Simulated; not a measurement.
# HNSi, singlet in 6-31G: errors against full CI

Geometry: a point of a stretch scan, not a stationary point.

| atom | x (Å) | y (Å) | z (Å) |
| --- | --- | --- | --- |
| Si | 0.0000 | 0.0000 | -1.5508 |
| N | 0.0000 | 0.0000 | -0.0051 |
| H | 0.0000 | 0.0000 | 1.5559 |

Basis 6-31G. Correlated methods freeze the noble-gas cores, which leaves 10 electrons in 18 orbitals. R marks a restricted (for open shells ROHF) determinant, U an unrestricted one. Active spaces: valence = (10e, 9o) chosen from the atoms' valence shells; pair = (2e, 2o) about the gap.

Full CI is exact within this basis and frozen core; it isn't the basis-set limit. The frozen core follows each run's orbitals, which can shift R against U totals by a few meV.

Unrestricted rows (U) aren't spin-pure: their determinants' ⟨S²⟩ exceeds S(S+1) by up to 0.52, so they mix in states of higher spin.

- UHF ⟨S²⟩: 0.524
- T1 diagnostic (RCCSD): 0.0335
- largest doubles amplitude (RCCSD): 0.101

```
    level  E − E(RHF) (eV)
      UHF          -0.1213
     RMP2          -5.5356
     UMP2          -4.6826
    RCCSD          -5.6603
   UCCSD*          -5.6242
 RCCSD(T)          -5.9569
UCCSD(T)*          -5.8854
```

Task: Estimate how far full CI in 6-31G lies from RCCSD(T). The table doesn't fix it; the size of (T) and the diagnostics are the guide.

Result: Full CI in 6-31G lies 1.51 mEh below RCCSD(T), which is 14 % of the (T) step (-10.90 mEh). T1 is raised, RHF is unstable towards spin polarisation, but (T) still catches most of what CCSD lacks.

The other levels:

```json
{"level": "CISD", "E − E(full CI) (mEh)": "32.16", "share of correlation (%)": "85.41", "wall time": "0.51 s"}
{"level": "BCCD(T)", "E − E(full CI) (mEh)": "1.49", "share of correlation (%)": "99.33", "wall time": "0.33 s"}
{"level": "RCCSDT", "E − E(full CI) (mEh)": "1.29", "share of correlation (%)": "99.42", "wall time": "–"}
{"level": "UCCSDT", "E − E(full CI) (mEh)": "1.37", "share of correlation (%)": "99.38", "wall time": "–"}
{"level": "CISDTQ", "E − E(full CI) (mEh)": "2.98", "share of correlation (%)": "98.65", "wall time": "2.5 s"}
{"level": "RCCSDT(Q)", "E − E(full CI) (mEh)": "-0.27", "share of correlation (%)": "100.12", "wall time": "0.9 s"}
{"level": "UCCSDT(Q)", "E − E(full CI) (mEh)": "-0.45", "share of correlation (%)": "100.21", "wall time": "4.5 s"}
{"level": "RCCSDTQ", "E − E(full CI) (mEh)": "0.16", "share of correlation (%)": "99.93", "wall time": "8.5 s"}
{"level": "CASSCF (pair space)", "E − E(full CI) (mEh)": "180.87", "share of correlation (%)": "17.94", "wall time": "–"}
{"level": "NEVPT2 (pair space)", "E − E(full CI) (mEh)": "10.80", "share of correlation (%)": "95.10", "wall time": "0.39 s"}
{"level": "MRCISD (pair space)", "E − E(full CI) (mEh)": "22.86", "share of correlation (%)": "89.63", "wall time": "–"}
{"level": "MRCISD+Q (pair space)", "E − E(full CI) (mEh)": "5.81", "share of correlation (%)": "97.36", "wall time": "0.69 s"}
{"level": "CASSCF (valence space)", "E − E(full CI) (mEh)": "50.58", "share of correlation (%)": "77.05", "wall time": "–"}
{"level": "NEVPT2 (valence space)", "E − E(full CI) (mEh)": "15.73", "share of correlation (%)": "92.86", "wall time": "3.3 s"}
{"level": "MRCISD (valence space)", "E − E(full CI) (mEh)": "3.97", "share of correlation (%)": "98.20", "wall time": "–"}
{"level": "MRCISD+Q (valence space)", "E − E(full CI) (mEh)": "2.68", "share of correlation (%)": "98.78", "wall time": "4.7 s"}
```

An asterisk marks runs whose energy the program itself flagged as in doubt.

The correlation energy at full CI, counted from RHF, is -5.998 eV. That run took 1.9 min on 1 thread of Arm Neoverse V1, shared host over 18,367,552 determinants.

Times hold each run's SCF and search for its determinant on a shared host, so for small cases they say little of a method's own cost; they ran on 1 thread of Arm Neoverse V1.

More than 5 meV below full CI, which no variational method can be: RCCSDT(Q), UCCSDT(Q).

The full-CI state has the irrep A1 of C2v, in the program's axes (one component, if the state is degenerate).

Natural occupations of full CI about the gap: 1.981 1.941 1.912 1.912 1.895 0.106 0.092 0.092 0.028 0.009; effectively unpaired electrons, Σ n²(2−n)², 0.22.
